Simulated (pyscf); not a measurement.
Single points on ωB97X-D3(BJ)/def2-SVP structures (PySCF, gas phase).

**Question.** For HO–C(F)(F)–SiH₃ (SMILES OC(F)(F)[SiH3]) + F–SiH₃ (SMILES F[SiH3]) -> F–C(F)(SiH₃)–O–SiH₃ (SMILES FC(F)([SiH3])O[SiH3]) + HF (SMILES F), a four-centre exchange (singlet surface; H–O, F–Si broken, O–Si, F–H formed), PBE/def2-TZVP gives ΔE‡ = 126.7 kJ/mol and ΔE = +55.3 kJ/mol (zero: the separated reactants). In which direction and how far do B3LYP-D3(BJ)/def2-TZVP, PBE0-D3(BJ)/def2-TZVP, ωB97M-D3(BJ)/def2-TZVP move these?

**Answer.** B3LYP-D3(BJ): ΔE‡ = 139.6 kJ/mol, ΔE = +50.3 kJ/mol; PBE0-D3(BJ): ΔE‡ = 131.4 kJ/mol, ΔE = +49.0 kJ/mol; ωB97M-D3(BJ): ΔE‡ = 139.4 kJ/mol, ΔE = +51.8 kJ/mol. PBE's barrier lies under all of them, by 4.6 to 12.8 kJ/mol. Its reaction energy lies over all of them, by 3.5 to 6.3 kJ/mol. On the product side the descent ends in a complex (not fully relaxed), 22.4 kJ/mol under the separated species and 113.1 kJ/mol under the saddle at ωB97X-D3(BJ)/def2-TZVP. HO–C(F)(F)–SiH₃ lies 111.1 kJ/mol over its isomer F–CH(F)–O–SiH₃ (electronic energy, ωB97M-D3(BJ)). F–C(F)(SiH₃)–O–SiH₃ lies 331.8 kJ/mol over its isomer F–CH₂–SiH₂–O–SiH₂–F (electronic energy, ωB97M-D3(BJ)). One saddle was located; it need not be the lowest between these sides.
